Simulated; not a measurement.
# Molecular dynamics of ClH6NSi

input.yaml

```yaml
crystal:
  periodic: [false, false, false]
  atoms:
    - { symbol: Si, position_ang: [-0.461224, 0.617571, -0.188237] }
    - { symbol: "N", position_ang: [0.344366, -0.924504, 0.583126] }
    - { symbol: H, position_ang: [-1.576248, 0.22564, -1.089387] }
    - { symbol: H, position_ang: [-1.173347, 1.083792, 1.053762] }
    - { symbol: Cl, position_ang: [0.639438, 2.376771, -0.538485] }
    - { symbol: H, position_ang: [0.652475, -0.918033, -0.623982] }
    - { symbol: H, position_ang: [0.609247, -0.173866, -1.439579] }
    - { symbol: H, position_ang: [1.192628, -0.707789, 1.113993] }
    - { symbol: H, position_ang: [-0.227332, -1.579482, 1.128691] }
basis:
  gaussian: { orbitals: def2-SVP }
hamiltonian:
  xc: b3lyp
md:
  timestep: 0.5
  n_steps: 200
  ensemble: nve
  temperature: 100.0
  initial_velocities: maxwell_boltzmann
  seed: 2382
```

Run as:

```bash
$ dft run input.yaml --threads 2 --pin off --max-ram 3072MiB --backend cpu --events-out ev --progress --plain --runs-dir out
```

It starts at the highest image of a converged band. Of that band: Neighbouring images differ by up to 1.7 eV, so the band resolves the path poorly. A vibrational analysis at the climbing image gives one clearly imaginary mode, 1487i cm⁻¹: a first-order saddle point.

Output, in part (one step line in 7, the closing report, with atoms numbered from 0):

```
md step     0: t =     0.00 fs  T =   100.0 K  F+E_penalty+E_count = -21980.63936037 eV  E_kin = 0.090482 eV  conserved = -21980.54887837 eV  (24 SCF iters)
md step     7: t =     3.50 fs  T =    71.8 K  F+E_penalty+E_count = -21980.61359405 eV  E_kin = 0.064977 eV  conserved = -21980.54861713 eV  (23 SCF iters)
md step    14: t =     7.00 fs  T =    88.5 K  F+E_penalty+E_count = -21980.62850000 eV  E_kin = 0.080060 eV  conserved = -21980.54844035 eV  (23 SCF iters)
md step    21: t =    10.50 fs  T =   276.8 K  F+E_penalty+E_count = -21980.79895957 eV  E_kin = 0.250442 eV  conserved = -21980.54851781 eV  (25 SCF iters)
md step    28: t =    14.00 fs  T =   713.4 K  F+E_penalty+E_count = -21981.19395883 eV  E_kin = 0.645469 eV  conserved = -21980.54849010 eV  (25 SCF iters)
md step    35: t =    17.50 fs  T =  1309.2 K  F+E_penalty+E_count = -21981.73340413 eV  E_kin = 1.184599 eV  conserved = -21980.54880467 eV  (24 SCF iters)
md step    42: t =    21.00 fs  T =  1740.2 K  F+E_penalty+E_count = -21982.12358462 eV  E_kin = 1.574523 eV  conserved = -21980.54906208 eV  (26 SCF iters)
md step    49: t =    24.50 fs  T =  1956.6 K  F+E_penalty+E_count = -21982.31963304 eV  E_kin = 1.770342 eV  conserved = -21980.54929138 eV  (24 SCF iters)
md step    56: t =    28.00 fs  T =  1956.7 K  F+E_penalty+E_count = -21982.32017611 eV  E_kin = 1.770483 eV  conserved = -21980.54969303 eV  (28 SCF iters)
md step    63: t =    31.50 fs  T =  1901.8 K  F+E_penalty+E_count = -21982.27015432 eV  E_kin = 1.720772 eV  conserved = -21980.54938185 eV  (30 SCF iters)
md step    70: t =    35.00 fs  T =  1933.5 K  F+E_penalty+E_count = -21982.29904755 eV  E_kin = 1.749497 eV  conserved = -21980.54955041 eV  (28 SCF iters)
md step    77: t =    38.50 fs  T =  2018.5 K  F+E_penalty+E_count = -21982.37621318 eV  E_kin = 1.826334 eV  conserved = -21980.54987904 eV  (28 SCF iters)
md step    84: t =    42.00 fs  T =  2026.8 K  F+E_penalty+E_count = -21982.38324529 eV  E_kin = 1.833874 eV  conserved = -21980.54937136 eV  (28 SCF iters)
md step    91: t =    45.50 fs  T =  2007.6 K  F+E_penalty+E_count = -21982.36578807 eV  E_kin = 1.816542 eV  conserved = -21980.54924570 eV  (28 SCF iters)
md step    98: t =    49.00 fs  T =  2004.9 K  F+E_penalty+E_count = -21982.36259735 eV  E_kin = 1.814103 eV  conserved = -21980.54849425 eV  (25 SCF iters)
md step   105: t =    52.50 fs  T =  2109.3 K  F+E_penalty+E_count = -21982.45709138 eV  E_kin = 1.908545 eV  conserved = -21980.54854611 eV  (24 SCF iters)
md step   112: t =    56.00 fs  T =  2192.0 K  F+E_penalty+E_count = -21982.53196554 eV  E_kin = 1.983363 eV  conserved = -21980.54860302 eV  (23 SCF iters)
md step   119: t =    59.50 fs  T =  2203.0 K  F+E_penalty+E_count = -21982.54191355 eV  E_kin = 1.993352 eV  conserved = -21980.54856193 eV  (24 SCF iters)
md step   126: t =    63.00 fs  T =  2090.5 K  F+E_penalty+E_count = -21982.44015021 eV  E_kin = 1.891561 eV  conserved = -21980.54858921 eV  (24 SCF iters)
md step   133: t =    66.50 fs  T =  1953.9 K  F+E_penalty+E_count = -21982.31676761 eV  E_kin = 1.767954 eV  conserved = -21980.54881316 eV  (25 SCF iters)
md step   140: t =    70.00 fs  T =  1925.0 K  F+E_penalty+E_count = -21982.29078067 eV  E_kin = 1.741795 eV  conserved = -21980.54898601 eV  (24 SCF iters)
md step   147: t =    73.50 fs  T =  2024.1 K  F+E_penalty+E_count = -21982.38125163 eV  E_kin = 1.831491 eV  conserved = -21980.54976081 eV  (29 SCF iters)
md step   154: t =    77.00 fs  T =  2096.3 K  F+E_penalty+E_count = -21982.44647651 eV  E_kin = 1.896783 eV  conserved = -21980.54969362 eV  (28 SCF iters)
md step   161: t =    80.50 fs  T =  2106.4 K  F+E_penalty+E_count = -21982.45552021 eV  E_kin = 1.905874 eV  conserved = -21980.54964617 eV  (24 SCF iters)
md step   168: t =    84.00 fs  T =  2084.9 K  F+E_penalty+E_count = -21982.43627955 eV  E_kin = 1.886491 eV  conserved = -21980.54978855 eV  (24 SCF iters)
md step   175: t =    87.50 fs  T =  1977.1 K  F+E_penalty+E_count = -21982.33809840 eV  E_kin = 1.788875 eV  conserved = -21980.54922319 eV  (24 SCF iters)
md step   182: t =    91.00 fs  T =  1861.2 K  F+E_penalty+E_count = -21982.23312026 eV  E_kin = 1.684094 eV  conserved = -21980.54902629 eV  (25 SCF iters)
md step   189: t =    94.50 fs  T =  1826.5 K  F+E_penalty+E_count = -21982.20106387 eV  E_kin = 1.652632 eV  conserved = -21980.54843142 eV  (25 SCF iters)
md step   196: t =    98.00 fs  T =  1916.9 K  F+E_penalty+E_count = -21982.28278235 eV  E_kin = 1.734481 eV  conserved = -21980.54830096 eV  (25 SCF iters)
md step   200: t =   100.00 fs  T =  2026.9 K  F+E_penalty+E_count = -21982.38353883 eV  E_kin = 1.834001 eV  conserved = -21980.54953744 eV  (25 SCF iters)
Total energy: -21982.38387032 eV, -807.8377070393 hartree
Atom 0 at    -0.700617     0.652377     0.056061 Å, force     1.126536    -0.184392     0.297400 eV/Å
Atom 1 at     0.256446    -0.400062     1.049177 Å, force    -0.651542    -0.104276     0.945869 eV/Å
Atom 2 at    -0.877809     0.284017    -1.340387 Å, force    -0.728995    -0.779440    -0.280563 eV/Å
Atom 3 at    -1.914461     1.003450     0.834129 Å, force    -0.049091     0.119654    -0.146063 eV/Å
Atom 4 at     0.653192     2.143485    -0.431496 Å, force     0.250429     1.232686     0.052724 eV/Å
Atom 5 at     3.959076    -1.609932    -9.911373 Å, force     0.319652     0.366518     0.329178 eV/Å
Atom 6 at     4.382536    -1.124130    -9.475019 Å, force    -0.319664    -0.366525    -0.329177 eV/Å
Atom 7 at     0.072064    -0.317101     2.062922 Å, force    -0.008920    -0.212473    -0.629907 eV/Å
Atom 8 at     1.264041    -0.359001     0.927753 Å, force     0.061596    -0.071752    -0.239462 eV/Å
Dipole moment:    -0.097024    -0.174268     0.305230 e Å
```

The run went to its last step. The conserved energy stayed within 0.15 meV per atom of its start (net change -0.073 meV per atom), so the integration is sound. The kinetic energy rose, since the run started high on the potential surface and went downhill. It ends in pieces (ClH4NSi + H2), so much of that is their flight and rotation, not heat. A run of 0.1 ps of so small a system gives no equilibrium averages. The orbitals stay closed-shell, which can raise the energy where a bond breaks towards radicals; this wasn't checked here.

Between its relaxed ends the band would form Si1–H7, N2–H6 and break Si1–N2, H6–H7. These pairs go: Si1–H7 1.83 → 10.95 Å, N2–H6 1.25 → 11.63 Å, Si1–N2 1.90 → 1.73 Å, H6–H7 1.10 → 0.78 Å. In the last frame they stand as before the step (other bonds may differ from the relaxed reactants and products). It ends as ClH4NSi + H2. Pairs count as bonded within 1.25 times the sum of covalent radii (0.12 Å more for H–H).

Last frame:

```xyz
9
Properties=species:S:1:pos:R:3
Si -0.701 0.652 0.056
N 0.256 -0.400 1.049
H -0.878 0.284 -1.340
H -1.915 1.003 0.834
Cl 0.653 2.143 -0.431
H 3.959 -1.610 -9.911
H 4.383 -1.124 -9.475
H 0.072 -0.317 2.063
H 1.264 -0.359 0.928
```

Run time: 6.6 min on 2 threads of Intel(R) Xeon(R) Platinum 8259CL CPU @ 2.50GHz (Skylake/Cascade Lake) (shared host), peak memory 0.2 GiB.
